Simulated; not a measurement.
## Telling isomers of C4H4O2 apart by their spectra

These gas-phase data were calculated for one isomer of C4H4O2 at B3LYP/def2-SVP (harmonic, unscaled wavenumbers; equilibrium rotational constants with average atomic masses):

- rotational constants: 12.17, 2.772, 2.291 GHz
- all wavenumbers above 1500 cm⁻¹: 3271, 3168, 3141, 3080, 1995, 1783

Candidates:

(1) `O=C1CCC1=O`, a singlet
(2) `Oc1ccoc1`, a singlet
(3) `C=C1CC(=O)O1`, a singlet
(4) `C=C=CC(=O)O`, a singlet

Q: Which candidate do the data belong to? Where the bands don't settle it, estimate the moments of inertia from typical bond lengths.

A: Candidate (3). No mode falls between 3300 and 4000 cm⁻¹, where the O–H stretch of (2), (4) would stand. The rotational constants decide the rest: (1) would give 5.311, 4.048, 2.366 GHz.

The same quantities for all candidates:

```tsv
	rotational constants (GHz)	wavenumbers above 1500 cm⁻¹	E above the lowest, B3LYP/def2-SVP (kcal/mol)
(1)	5.311, 4.048, 2.366	3131, 3121, 3072, 3066, 1931, 1883	5.4
(2)	9.216, 3.539, 2.557	3848, 3295, 3275, 3238, 1689, 1542	1.0
(3)	12.17, 2.772, 2.291	3271, 3168, 3141, 3080, 1995, 1783	0.0
(4)	10.12, 2.192, 1.825	3759, 3211, 3174, 3124, 2057, 1842	2.4
```

Harmonic stretches to hydrogen usually lie a few per cent above observed fundamentals. Each candidate is one conformer. Programs: an electronic-structure code.

Time and hardware: 8 timed runs behind this (inputs of 10 atoms) needed 18 s to 3 min of wall time each (median 88 s), on 2 threads of Intel Xeon at 2.7 GHz. Launch command: `dft run input.yaml --threads 2 --pin off --max-ram 4350MiB --events-out events.jsonl --progress --plain --runs-dir runs`. The hosts were shared, and the program was a development build.
